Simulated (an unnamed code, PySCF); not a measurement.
Breaking the C1–H3 bond in C2H6 (SMILES CC) (multiplicity 1 held, fragments rigid). Energies count from the point at 1.092 Å.
Geometry at that point (charge 0, multiplicity 1):
```xyz
8

C     -0.7587     0.0812    -0.0131
C      0.7587    -0.0812     0.0131
H     -1.2187    -0.6010    -0.7308
H     -1.0444     1.0969    -0.2942
H     -1.1970    -0.1254     0.9654
H      1.0444    -1.0969     0.2942
H      1.2187     0.6010     0.7308
H      1.1970     0.1254    -0.9654
```

Restricted levels (R-, RO-) in cc, def2 and unpolarised 6-31G sets keep to the state of the molecule at rest. U- levels take the lowest unrestricted solution at each point, which mixes spins at long bonds. Active spaces are followed from a long bond inwards. Curves can end on different states.

Frozen-core correlation. Rows in 3-21G carry no dispersion term and start afresh at each structure.

Programs: unnamed code (Gaussian basis) for Hartree–Fock, density functionals and correlated methods; PySCF for 3-21G rows. Values without a source in brackets are computed.

Energies in kJ/mol.

```
R (Å)  R-HF/3-21G  R-PBE/cc-pVTZ  U-CCSD/cc-pVTZ  FIC-MRCISD+Q on CASSCF(2,2)/cc-pVTZ
-----  ----------  -------------  --------------  -----------------------------------
0.873         121            123             118                                  119
0.983          22             26              23                                   23
1.092           0              0               0                                    0
1.201          19             13              16                                   16
1.310          59             46              52                                   51
1.474         135            111             122                                  120
1.638         218            180             195                                  191
1.911         353            286             308                                  294
2.184         473            371             392                                  370
2.511         595            449             448                                  427
2.948         723            519             469                                  461
3.494         839            570             474                                  473
```

Doubts at one or more of the structures used: a restricted determinant that unrestricted orbitals would lower (R-HF/3-21G, R-PBE/cc-pVTZ); a spin-contaminated determinant (U-CCSD/cc-pVTZ); T1 above 0.05 (U-CCSD/cc-pVTZ).

The unnamed code is an electronic-structure program.
